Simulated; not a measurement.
Input:

Input:
```yaml
crystal:
  periodic: [false, false, false]
  atoms:
    - {symbol: C, position_ang: [-0.00000000, 0.00000000, -0.00000000]}
    - {symbol: Cl, position_ang: [1.03270813, 1.04102812, 1.00808710]}
    - {symbol: Cl, position_ang: [-1.00558480, -1.02967179, 1.04644180]}
    - {symbol: Cl, position_ang: [-1.04891159, 1.01361708, -1.01923016]}
    - {symbol: Cl, position_ang: [1.02178826, -1.02497341, -1.03529874]}
basis:
  gaussian:
    orbitals: def2-TZVPD
hamiltonian:
  xc: {name: SVWN5}
total_charge: -1
magnetization: {spin_polarized: true, initial_magnetization: 1}
```

Task: Predict the final energy.

Result: -1872.72719 Eh (SVWN5/def2-TZVPD). The basis has 221 functions.
